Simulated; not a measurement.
A nudged elastic band was laid between two geometries of C3H4OS (9 atoms, charge 0, multiplicity 1).

The calculation used an electronic-structure code, UKS PBE-D4/def2-SVP.

```yaml
movable_images: 5
climbing_image: yes
spring: 5.0 eV/Å²
optimiser: quadratic models (default)
start_path: through a guess of the saddle point
force_threshold: 0.03 eV/Å
iteration_limit: 60
end_points: relaxed
```

First end point:

```xyz
9
Properties=species:S:1:pos:R:3
C -0.362 1.433 -1.346
C 0.125 0.627 -0.565
C 0.654 -0.395 0.339
O 0.540 -1.695 -0.169
S -0.078 -0.153 2.049
H -0.778 2.158 -2.032
H 1.737 -0.225 0.519
H -0.395 -1.828 -0.419
H -1.354 0.031 1.606
```

Last end point:

```xyz
9
Properties=species:S:1:pos:R:3
C -0.523 1.504 -1.308
C -0.115 0.887 -0.312
C 0.449 0.196 0.738
O 0.812 -2.248 -0.318
S -0.222 0.133 2.253
H -0.873 2.040 -2.179
H 1.192 -1.464 0.159
H 0.810 -1.922 -1.237
H -1.440 0.828 2.188
```

(1) What changes between the two ends?

(2) Give the energies along the band, and the barrier.

(3) What is the geometry of the highest image?

Answers

(1) Bonds broken: C3–O4, C3–H7. Bonds formed: O4–H7. C3H4OS becomes C3H2S + H2O.

(2) The run converged. The highest image is number 4 of 0 to 6, 55.8 kcal/mol above the first end and 9.5 kcal/mol above the last; the last end lies 46.3 kcal/mol above the first. Neighbouring images differ by up to 1.2 eV, so the band resolves the path poorly. A vibrational analysis at the climbing image gives one clearly imaginary mode, 1056i cm⁻¹: a first-order saddle point. The orbitals stay closed-shell, which can raise the energy where a bond breaks towards radicals; this wasn't checked here.

```json
{"image": "0", "path coordinate (Å)": "0.00", "energy (kcal/mol)": "0.0", "C3–O4 (Å)": "1.40", "C3–H7 (Å)": "1.11", "O4–H7 (Å)": "2.02"}
{"image": "1", "path coordinate (Å)": "0.60", "energy (kcal/mol)": "1.9", "C3–O4 (Å)": "1.41", "C3–H7 (Å)": "1.11", "O4–H7 (Å)": "2.06"}
{"image": "2", "path coordinate (Å)": "1.20", "energy (kcal/mol)": "2.7", "C3–O4 (Å)": "1.42", "C3–H7 (Å)": "1.12", "O4–H7 (Å)": "2.10"}
{"image": "3", "path coordinate (Å)": "1.80", "energy (kcal/mol)": "27.5", "C3–O4 (Å)": "1.62", "C3–H7 (Å)": "1.09", "O4–H7 (Å)": "1.73"}
{"image": "4", "path coordinate (Å)": "2.40", "energy (kcal/mol)": "55.8", "C3–O4 (Å)": "2.07", "C3–H7 (Å)": "1.24", "O4–H7 (Å)": "1.29"}
{"image": "5", "path coordinate (Å)": "2.95", "energy (kcal/mol)": "47.3", "C3–O4 (Å)": "2.46", "C3–H7 (Å)": "1.76", "O4–H7 (Å)": "1.01"}
{"image": "6", "path coordinate (Å)": "3.49", "energy (kcal/mol)": "46.3", "C3–O4 (Å)": "2.69", "C3–H7 (Å)": "1.91", "O4–H7 (Å)": "0.99"}
```

(3) 
```xyz
9
Properties=species:S:1:pos:R:3
C -0.447 1.447 -1.334
C -0.012 0.735 -0.427
C 0.537 -0.035 0.604
O 0.543 -1.982 -0.109
S -0.103 0.001 2.186
H -0.819 2.077 -2.130
H 1.259 -0.998 0.311
H 0.503 -1.770 -1.067
H -1.373 0.479 1.950
```

Run time: 4.1 min on 2 threads of Arm Neoverse V1, with other jobs on the host, peak memory 0.16 GiB.
